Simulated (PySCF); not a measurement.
Protons, H atoms and electrons added to or taken from C=CC#N. All species are isolated molecules in the gas phase. One relaxed conformer stands for each flexible species; it need not be the lowest. Strings in code marks are SMILES.

The numbers are results of PBE-D3(BJ)/def2-TZVP // r2SCAN-D4/def2-TZVP in PySCF 2.14.0, not measurements. 

```tsv
species	S1 oscillator strength	HOMO (eV)	LUMO (eV)
neutral parent (`C=CC#N`)	0.000	-7.32	-2.72
proton added at C1 (`N#C[CH+]C` (not the most basic site))	0.000	-15.07	-12.21
proton added at N4 (`C=CC#[NH+]`)	0.000	___	___
H atom removed from C1 (`[H]/[C]=C/C#N`)	–	–	–
H atom removed from C2 (`[C](C#N)=C`)	–	–	–
```

Task: Complete the blanks.

Result: 
- proton added at N4 (`C=CC#[NH+]`), HOMO (eV): -13.35
- proton added at N4 (`C=CC#[NH+]`), LUMO (eV): -8.85
